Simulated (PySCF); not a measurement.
Species: `OC(F)(F)F`. The columns A, B, C and D hold Mulliken, IAO, Hirshfeld and ESP-fitted charges (e) of one PBE0/pcSseg-2 density (PySCF), in a shuffled order. Coordinates in Å (PBE0-D3(BJ)/def2-TZVP); the density's dipole moment is (-1.78, 0.45, 0.79) D.

| atom | x | y | z | A | B | C | D |
| --- | --- | --- | --- | --- | --- | --- | --- |
| O1 | -0.411 | 1.002 | 0.017 | -0.312 | -0.206 | -0.508 | -0.528 |
| C2 | 0.247 | -0.160 | -0.096 | +0.764 | +0.306 | +0.974 | +0.652 |
| F3 | 0.491 | -0.723 | 1.096 | -0.235 | -0.106 | -0.296 | -0.208 |
| F4 | -0.438 | -1.064 | -0.810 | -0.234 | -0.106 | -0.296 | -0.208 |
| F5 | 1.398 | 0.067 | -0.698 | -0.211 | -0.084 | -0.268 | -0.139 |
| H6 | -1.254 | 0.846 | 0.457 | +0.227 | +0.196 | +0.393 | +0.431 |

Q: Which column most likely holds the ESP-fitted charges?

A: D. Σ q r misses the density's dipole by 0.01 D (D), 0.52 D (C), 0.63 D (A), 0.86 D (B). Charges fitted to the outside potential are the only set here that is tied to the molecule's multipoles.

Q: And the Hirshfeld charges?

A: B. The mean sizes are 0.167 e (B), 0.330 e (A), 0.361 e (D), 0.456 e (C), and Hirshfeld charges are commonly the smallest of these schemes.

As computed, A = Mulliken, B = Hirshfeld, C = IAO, D = ESP-fitted.

The Mulliken scheme gives each basis function's population to the atom it is centred on and halves the overlap population of two atoms between them. The Hirshfeld scheme divides the density at each point in proportion to the densities of the neutral, spherically averaged free atoms.

Geometry: PBE0-D3(BJ)/def2-TZVP; no solvent, vibrations or thermal averaging.

The values belong to the conformer `[OH:1][C:2]([F:3])([F:4])[F:5]`: H–O1–C2–F3 -60°.

Time and hardware: the PBE0/pcSseg-2 NMR shielding run behind this (6 atoms in its input) needed 20 s (wall time) on one thread of Arm Neoverse N1, with a peak memory of 0.74 GiB. The host was shared with other jobs.
